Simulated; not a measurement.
# CH2S2: active-space calculation

Aim: an active-space calculation, for CH2S2, run from a script.

Program: an electronic-structure code through its Python package. Level of theory: CASSCF/cc-pVDZ. These are calculated values, not measurements.

### Step 1. The structure

Bond lengths: C1–S2 1.685 Å, C1–S3 1.653 Å, S2–S3 2.064 Å, C1–H4 1.082 Å, C1–H5 1.085 Å. Angles: C1–S2–S3 51.1°, S2–C1–S3 76.4°, S2–C1–H4 115.0°, S2–C1–H5 119.3°, S3–C1–H4 116.7°, S3–C1–H5 120.7°, H4–C1–H5 106.8°, C1–S3–S2 52.5°.

No structure file is read: the coordinates are typed or built in the script.

### Step 2. Script

ch2s2.py

```python
# -*- coding: utf-8 -*-
import warnings

import dft


def main():
    warnings.simplefilter("ignore", dft.DeckWarning)

    geometry_ang = [
        ("C", [-0.0151, 0.1562, -0.2123]),
        ("S", [0.241, 0.0337, 1.4487]),
        ("S", [0.0917, -1.4728, 0.0464]),
        ("H", [-0.9857, 0.5404, -0.4987]),
        ("H", [0.7181, 0.6687, -0.8255]),
    ]
    geometry = dft.Crystal.molecule()
    for symbol, xyz in geometry_ang:
        geometry = geometry.atom(symbol, xyz)

    base = (
        geometry.calculation()
        .basis(gaussian="cc-pVDZ")
        .correlation(active_electrons=4, active_orbitals=4)
    )
    for method in [None]:
        r = (base if method is None else base.correlation(method)).run(threads=1, backend="cpu").report
        space = r["configurations"]
        state = space["states"][0]
        print(method or "casscf", f"total {r['free_energy_ev'] / 27.211386246:.6f} Ha, active-space state {state['energy']['hartree']:.6f} Ha, mean field {r['reference_energy_ev'] / 27.211386246:.6f} Ha")
        print("  determinants", state["n_determinants"], " natural occupations", [round(n, 3) for n in space["natural_occupations"]])


if __name__ == "__main__":
    main()
```

### Step 3. The input behind the calls

The package turns the script's settings into the engine's input:

```yaml
crystal:
  periodic: [false, false, false]
  atoms:
    - { symbol: C, position_ang: [-0.0151, 0.1562, -0.2123] }
    - { symbol: S, position_ang: [0.241, 0.0337, 1.4487] }
    - { symbol: S, position_ang: [0.0917, -1.4728, 0.0464] }
    - { symbol: H, position_ang: [-0.9857, 0.5404, -0.4987] }
    - { symbol: H, position_ang: [0.7181, 0.6687, -0.8255] }
basis:
  gaussian:
    orbitals: cc-pVDZ
correlation:
  active_space:
    window:
      electrons: 4
      orbitals: 4
```

### Step 4. Launch

Started as:

```bash
$ python ch2s2.py
```

Log:

```text
casscf total -834.079801 Ha, active-space state -834.079801 Ha, mean field -834.044766 Ha
  determinants 36  natural occupations [1.977, 1.952, 0.05, 0.021]
```

Wall time 3.1 s (1 thread of Arm Neoverse V2, shared host); peak memory 0.17 GiB.

Lines on the test bed's own set-up are left out of the output.

A comment line of the script is reworded here; the code is as run.

### Step 5. Size and end state of the run

The report of the run holds:

```
             item         value
SCF cycles in all            10
         orbitals            60
total energy (eV)  -22696.46763
```

### Step 6. Summary of results

| quantity | value |
| --- | --- |
| total energy | -22696.4676 eV |
| natural occupations | 1.977, 1.952, 0.05, 0.021 |

What this shows: The natural occupations stay near whole numbers, so one determinant describes the state well. The geometry is a force-field or estimated start, not a minimum of this method, and the basis set is short of its limit. The active space starts as a window about the frontier orbitals and is then optimised, not chosen by chemistry.
